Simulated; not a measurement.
Input for the program: R-CCSD(T)/aug-cc-pV(T+d)Z on PH3 (SMILES P). Files ending in .json are basis or fitting sets from the Basis Set Exchange.

Input:
```yaml
crystal:
  periodic: [false, false, false]
  atoms:
    - {symbol: P, position_ang: [0.02480297, 0.10778945, 3.54633530]}
    - {symbol: H, position_ang: [1.11992599, 0.63261306, 2.81301834]}
    - {symbol: H, position_ang: [0.01641772, -1.11084571, 2.82014487]}
    - {symbol: H, position_ang: [-0.93879095, 0.71416480, 2.70011714]}
basis:
  gaussian:
    orbitals: aug-cc-pV_T+d_Z.json
magnetization: {spin_polarized: false}
correlation: {method: ccsd_t, electrons: outside_noble_gas}
scf: {lower_state_search: off}
```

The log:

```
WARN dft: RAYON_NUM_THREADS=2 ignored (pool sized by the plan → 2); use --threads N
Functional definition: HF
these checks for a lower state are left out or cut short: stability, starts, cluster_reference, orbital_swaps, neighbouring_geometries, increment
integrals: 0.20 GiB planned
685 factors; integrals over basis functions are off by at most 9.2e-4 eV
mean field: 0.20 GiB planned
mean field evaluation 1: about -9319.0159 eV, gradient 9.8e0 eV
mean field evaluation 2: about -9319.0160 eV, gradient 9.8e0 eV
mean field evaluation 4: about -9319.6279 eV, gradient 1.1e0 eV
mean field evaluation 8: about -9319.6368 eV, gradient 4.5e-4 eV
mean field -9319.63678501 eV, -342.4903347725 hartree, gradient 1.3e-6 eV, S^2 0.000000; 0 other end points of the search recorded, 0 dependent functions left out
5 core orbitals not correlated
reference -9319.63678501 eV, -342.4903347725 hartree; 4, 4 occupied and 115, 115 virtual orbitals, 685 factors
second order -4.71774648 eV of doubles, -0.00000000 eV of singles
coupled cluster: 0.56 GiB planned
cycle   1  -5.26665138 eV  change   -5.5e-1 eV  update   5.8e-2
cycle   2  -5.47344166 eV  change   -2.1e-1 eV  update   2.0e-2
cycle   3  -5.48581533 eV  change   -1.2e-2 eV  update   5.7e-3
cycle   4  -5.48376694 eV  change    2.0e-3 eV  update   1.9e-3
cycle   5  -5.48319048 eV  change    5.8e-4 eV  update   5.1e-4
cycle   6  -5.48317910 eV  change    1.1e-5 eV  update   1.5e-4
cycle   7  -5.48319826 eV  change   -1.9e-5 eV  update   4.9e-5
cycle   8  -5.48320055 eV  change   -2.3e-6 eV  update   1.5e-5
cycle   9  -5.48319830 eV  change    2.2e-6 eV  update   4.5e-6
perturbative correction -0.19511986 eV, -0.0071705227 hartree
Total energy: -9325.31510318 eV, -342.6990091162 hartree
Checks for a lower state left out: stability, starts, cluster_reference, orbital_swaps, neighbouring_geometries, increment
```

Self-consistency was reached.

Cost: roughly 4 core-seconds.
